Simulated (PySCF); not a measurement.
C2H6, triplet, at the geometry of the source list (a higher spin typed on purpose: for a closed-shell molecule this is an excited state); DF-MP2/cc-pVDZ (PySCF).

This input is right and runs as meant.

PySCF was given this input:
```python
from pyscf import gto, scf, mp

mol = gto.Mole()
mol.atom = '''
    C    -0.752800    0.107600   -0.016200
    C     0.753000   -0.107900    0.016500
    H    -1.218100   -0.547600   -0.749000
    H    -0.987300    1.136100   -0.282200
    H    -1.191600   -0.101900    0.957200
    H     0.987600   -1.136100    0.283800
    H     1.218500    0.549700    0.747300
    H     1.190700    0.100100   -0.957600
'''
mol.basis = 'cc-pvdz'
mol.charge = 0
mol.spin = 2
mol.verbose = 3
mol.build()

mf = scf.UHF(mol)
mf = mf.density_fit(auxbasis='def2-universal-jkfit')
mf.kernel()

pt = mp.MP2(mf, frozen=2)
pt.kernel()
print('E(MP2) = %.10f' % pt.e_tot)
```

It converges to -79.15080 Eh.

Edit:
```diff
-pt = mp.MP2(mf, frozen=2)
+pt = mp.MP2(mf)
 pt.kernel()
```

Problem. Predict the outcome of the edited job.

Solution. frozen was left out, so core electrons are correlated in a valence basis. The run ends without an error, but with the wrong result: -79.15630 Eh against -79.15080 Eh for the correct input (-3.46 kcal/mol). Signs: MP2 correlation energy -0.3281 Eh in place of -0.3226 Eh.

Edit:
```diff
-pt = mp.MP2(mf, frozen=2)
+pt = mf.MP2(frozen=2)
 pt.kernel()
```

Problem. Predict the outcome of the edited job.

Solution. frozen was passed through mf.MP2(...) on a density-fitted mean field. The run ends without an error, but with the wrong result: -79.15630 Eh against -79.15080 Eh for the correct input (-3.46 kcal/mol). Signs: MP2 correlation energy -0.3281 Eh in place of -0.3226 Eh.

Edit:
```diff
-pt = mp.MP2(mf, frozen=2)
+pt = mp.MP2(mf)
 pt.kernel()
+pt.frozen = 2
 print('E(MP2) = %.10f' % pt.e_tot)
```

Problem. What happens when this is run?

Solution. frozen was set behind kernel(). The run ends without an error, but with the wrong result: -79.15630 Eh against -79.15080 Eh for the correct input (-3.46 kcal/mol). Signs: MP2 correlation energy -0.3281 Eh in place of -0.3226 Eh.

Edit:
```diff
 pt.kernel()
-print('E(MP2) = %.10f' % pt.e_tot)
+print('E(MP2) = %.10f' % pt.e_corr)
```

Problem. Predict the outcome of the edited job.

Solution. pt.e_corr was printed as the total energy. The run ends without an error and prints the correlation energy, -0.32263 Eh, under the name of the total, which is -79.15080 Eh.
